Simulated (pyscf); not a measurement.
Routes from F–GeH₃ (SMILES [F][GeH3]) + H₂ (SMILES [H][H])

The steps listed break two or three bonds and form two. Each was searched with GFN2-xTB (tblite) first. PySCF, gas phase, ωB97X-D3(BJ)/def2-SVP geometries. Energies: ωB97M-D3(BJ)/def2-TZVP, kJ/mol, from the separated reactants, singlet surface; ΔG‡ with ideal gas, 1 atm, RRHO with modes under 100 cm⁻¹ raised to 100, one conformer, R ln 2 for chiral ones without a mode under 150 cm⁻¹.

| products | type | ΔE‡ | ΔE | ΔG‡ 298 K | ΔG‡ 900 K | ν‡ (cm⁻¹) |
|---|---|---|---|---|---|---|
| GeH₄ + HF | four-centre exchange | 197.0 | +36.3 | 229.9 | 295.5 | 1235i |
| F–GeH: [singlet] + H₂ + H₂ | multi-bond step | 274.6 | +122.3 | 298.6 | 361.5 | 1870i |

Plain bond fissions and candidates not yet searched are not listed, and one of them may be faster. Each barrier is that of the saddle found; lower ones may exist. Elements up to Kr have no core potential and no relativistic terms here.
